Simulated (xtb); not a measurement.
# C4H8N+ (SMILES C[N+]1=CCC1): GFN2-xTB

We compute a geometry optimisation of C4H8N+. 

The calculation is run with xtb 6.7.1 later snapshot.

1 further run of the same task is left out (set aside as unsound or not needed).

**1. The system as given**

C4H8N+ has 13 atoms, charge +1, and is taken as a singlet. As SMILES, `C[N+]1=CCC1`. All atoms were displaced at random from a relaxed shape. The run starts from this shape.

Bond lengths: C1–N2 1.443 Å, N2–C3 1.249 Å, C3–C4 1.581 Å, N2–C5 1.366 Å, C4–C5 1.556 Å, C1–H6 1.189 Å, C1–H7 1.056 Å, C1–H8 1.013 Å, C3–H9 1.201 Å, C4–H10 1.061 Å, C4–H11 1.005 Å, C5–H12 1.221 Å, C5–H13 1.200 Å. Some angles: C1–N2–C3 131.8°, C1–N2–C5 135.1°, C3–N2–C5 93.1°, N2–C3–C4 98.0°, C3–C4–C5 74.5°, N2–C5–C4 94.4°, N2–C1–H6 102.5°, N2–C1–H7 108.1°, N2–C1–H8 111.0°, N2–C3–H9 133.7°.

**2. A geometry optimisation at GFN2-xTB**

detailed.inp reads:

```
$opt
   engine=lbfgs
$end
```

start.xyz reads:

```xyz
13

C     -1.45491000     1.12419000    -0.19386000
N     -0.36299000     0.20924000     0.03497000
C     -0.32193000    -0.92168000     0.56447000
C      1.20431000    -1.23557000     0.29629000
C      0.96455000     0.18712000    -0.28710000
H     -1.02117000     2.15225000     0.21812000
H     -1.44928000     1.39254000    -1.21532000
H     -2.31247000     0.77653000     0.21801000
H     -1.16289000    -1.69783000     0.92776000
H      1.30966000    -2.07545000    -0.34330000
H      1.75227000    -1.32107000     1.13419000
H      1.23262000     0.19964000    -1.47860000
H      1.62946000     1.06021000     0.19759000
```

Command:

```bash
$ xtb start.xyz -o tight --chrg 1 --uhf 0 --input detailed.inp --parallel 1 > xtb.out
```

What it wrote:

```text
* xtb version 6.7.1
[...]
          :  # basis functions                  28          :
[...]
          :  # electrons                        28          :
[...]
          :  Hamiltonian                  GFN2-xTB          :
[...]
          :  net charge                          1          :
          :  unpaired electrons                  0          :
[...]
   *** convergence criteria satisfied after 11 iterations ***
[...]
   *** GEOMETRY OPTIMIZATION CONVERGED AFTER 7 CYCLES ***
[...]
   *** convergence criteria satisfied after 3 iterations ***
[...]
         ::                     SUMMARY                     ::
         :::::::::::::::::::::::::::::::::::::::::::::::::::::
         :: total energy             -15.108614051698 Eh    ::
         :: gradient norm              0.000218336864 Eh/a0 ::
         :: HOMO-LUMO gap              4.271892094640 eV    ::
         ::.................................................::
         :: SCC energy               -15.339116765504 Eh    ::
         :: -> isotropic ES            0.096063962155 Eh    ::
         :: -> anisotropic ES         -0.013221215213 Eh    ::
         :: -> anisotropic XC          0.013678548266 Eh    ::
         :: -> dispersion             -0.005434439208 Eh    ::
         :: repulsion energy           0.230502713806 Eh    ::
         :: add. restraining           0.000000000000 Eh    ::
         :: total charge               1.000000000000 e     ::
         :::::::::::::::::::::::::::::::::::::::::::::::::::::
[...]
        14        2.0000           -0.6394487             -17.4003 (HOMO)
        15                         -0.4824595             -13.1284 (LUMO)
[...]
     #   Z          covCN         q      C6AA      α(0)
     1   6          3.687    -0.099    22.599     6.805
     2   7          2.998     0.119    19.195     6.507
     3   6          3.256     0.066    25.473     8.161
     4   6          4.072    -0.077    21.890     6.646
     5   6          4.167    -0.035    21.110     6.525
     6   1          0.924     0.126     1.569     1.959
     7   1          0.924     0.126     1.567     1.958
     8   1          0.925     0.114     1.661     2.015
     9   1          0.926     0.131     1.529     1.933
    10   1          0.925     0.140     1.464     1.892
    11   1          0.925     0.140     1.464     1.892
    12   1          0.925     0.125     1.571     1.960
    13   1          0.925     0.125     1.571     1.960
[...]
     #   Z sym  total        # sym  WBO       # sym  WBO       # sym  WBO
 ---------------------------------------------------------------------------
     1   6      3.936 --     2      1.017     8      0.967     6      0.941
                             7      0.940
     2   7      3.765 --     3      1.682     1      1.017     5      0.974
     3   6      3.920 --     2      1.682     4      1.069     9      0.949
     4   6      3.972 --     3      1.069     5      0.997    11      0.926
                            10      0.926
     5   6      3.933 --     4      0.997     2      0.974    12      0.948
                            13      0.948
     6   1      0.984 --     1      0.941
     7   1      0.984 --     1      0.940
     8   1      0.987 --     1      0.967
     9   1      0.983 --     3      0.949
    10   1      0.980 --     4      0.926
[...]
molecular dipole:
                 x           y           z       tot (Debye)
 q only:       -0.002      -0.126       0.058
   full:       -0.115      -0.131       0.087       0.496
molecular quadrupole (traceless):
[...]
          | TOTAL ENERGY              -15.108614051698 Eh   |
          | GRADIENT NORM               0.000218336864 Eh/α |
          | HOMO-LUMO GAP               4.271892094640 eV   |
           -------------------------------------------------
[...]
```

Standard error:

```text
normal termination of xtb
```

Wall time 0.042 s (1 thread of Arm Neoverse V2, shared host).

Step by step:

```tsv
step	energy from the first frame kept (eV)
0	0.0000
1	-1.3408
2	-1.5827
3	-1.6122
4	-1.6163
5	-1.6173
6	-1.6173
7	-1.6173
8	-1.6173
```

After the run. Bond lengths: C1–N2 1.419 Å, N2–C3 1.286 Å, C3–C4 1.480 Å, N2–C5 1.456 Å, C4–C5 1.544 Å, C1–H6 1.092 Å, C1–H7 1.093 Å, C1–H8 1.089 Å, C3–H9 1.078 Å, C4–H10 1.089 Å, C4–H11 1.089 Å, C5–H12 1.090 Å, C5–H13 1.090 Å. Some angles: C1–N2–C3 134.6°, C1–N2–C5 130.4°, C3–N2–C5 95.1°, N2–C3–C4 95.0°, C3–C4–C5 84.1°, N2–C5–C4 85.8°, N2–C1–H6 109.9°, N2–C1–H7 109.9°, N2–C1–H8 110.5°, N2–C3–H9 129.2°.

**3. What came out**

Level: GFN2-xTB.

| quantity | value |
| --- | --- |
| total energy at the end | -15.10861 Eh |
| HOMO energy | -17.40 eV |
| LUMO energy | -13.13 eV |
| HOMO–LUMO gap | 4.27 eV |
| dispersion energy | -14.27 kJ/mol |
| mean polarisability (D4 model) | 50.2 bohr³ |

What this shows: At the final geometry: Bond lengths: C1–N2 1.419 Å, N2–C3 1.286 Å, C3–C4 1.480 Å, N2–C5 1.456 Å, C4–C5 1.544 Å, C1–H6 1.092 Å, C1–H7 1.093 Å, C1–H8 1.089 Å, C3–H9 1.078 Å, C4–H10 1.089 Å, C4–H11 1.089 Å, C5–H12 1.090 Å, C5–H13 1.090 Å. Some angles: C1–N2–C3 134.6°, C1–N2–C5 130.4°, C3–N2–C5 95.1°, N2–C3–C4 95.0°, C3–C4–C5 84.1°, N2–C5–C4 85.8°, N2–C1–H6 109.9°, N2–C1–H7 109.9°, N2–C1–H8 110.5°, N2–C3–H9 129.2°. 
